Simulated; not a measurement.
Input (B97M-V/def2-TZVPD):

Input:
```yaml
crystal:
  periodic: [false, false, false]
  atoms:
    - {symbol: Be, position_ang: [-0.00000000, -0.00000000, -0.26442914]}
    - {symbol: H, position_ang: [0.00000000, 0.00000000, 1.05771656]}
basis:
  gaussian:
    orbitals: def2-TZVPD
hamiltonian:
  xc: {name: B97M-V}
total_charge: 1
output: {forces: true}
```

End of the output:

```
integrals: 0.01 GiB planned
208 factors; their error is unknown
mean field: 0.08 GiB planned
mean field evaluation 1: about -406.2799 eV, gradient 1.5e1 eV
mean field evaluation 2: about -406.6283 eV, gradient 1.1e1 eV
mean field evaluation 4: about -407.3763 eV, gradient 2.1e-1 eV
mean field evaluation 8: about -407.3724 eV, gradient 4.9e-4 eV
mean field -407.37238456 eV, -14.9706590055 hartree, gradient 5.4e-5 eV, S^2 0.000000; 0 other end points of the search recorded, 0 dependent functions left out
the calculation of the forces begins
reference -407.37241392 eV, -14.9706600845 hartree; 2, 2 occupied and 29, 29 virtual orbitals, 208 factors
Total energy: -407.37241392 eV, -14.9706600845 hartree
Atom 0 at    -0.000000    -0.000000    -0.264429 Å, force    -0.000000    -0.000000     0.266096 eV/Å
Atom 1 at     0.000000     0.000000     1.057717 Å, force     0.000000    -0.000000    -0.266096 eV/Å
Dipole moment:    -0.000000    -0.000000    -0.771800 e Å
```
